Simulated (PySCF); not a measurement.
## Cl, SMILES `[Cl]` (charge 0, multiplicity 2)

Calculation: PySCF 2.14.0 with TPSSh-D3(BJ)/def2-TZVP.

| Property | Value |
|---|---|
| highest occupied spin orbital | -8.78 eV |
| dipole moment | 0.00 D |
| total energy | -460.1642 Ha |
| cost | very roughly 3 core-seconds |

```xyz
1

Cl     0.0000     0.0000     0.0000
```
Charge 0, spin multiplicity 2.
